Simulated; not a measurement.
Job for the program: R-CCSD(T)/def2-SVPD on H2S (SMILES S) with ghost functions.

Input:
```yaml
crystal:
  periodic: [false, false, false]
  atoms:
    - {symbol: S, position_ang: [-0.92738335, -0.37619107, 2.72897483]}
    - {symbol: H, position_ang: [-0.51066578, 0.73171395, 3.36578545]}
    - {symbol: H, position_ang: [-0.06740382, -1.16488225, 3.39604866]}
basis:
  gaussian:
    orbitals: def2-SVPD
    ghost_atoms:
      - {symbol: Ga, position_ang: [0.52763441, -0.06951020, 0.52020423]}
      - {symbol: H, position_ang: [-0.34623003, 1.11318635, -0.04265977]}
      - {symbol: H, position_ang: [0.27361942, -1.53352575, -0.00071565]}
      - {symbol: H, position_ang: [1.89118691, 0.26122241, 1.23783558]}
magnetization: {spin_polarized: false}
correlation: {method: ccsd_t, electrons: outside_noble_gas}
scf: {lower_state_search: off}
```

### Question
What total energy does the run end on?

### Answer
-398.7591 hartree (reference determinant -398.5756, T1 diagnostic 0.010).

### Question
How many basis functions does it have, and what does it roughly cost on one machine?

### Answer
105 functions; very roughly 5 core-seconds.
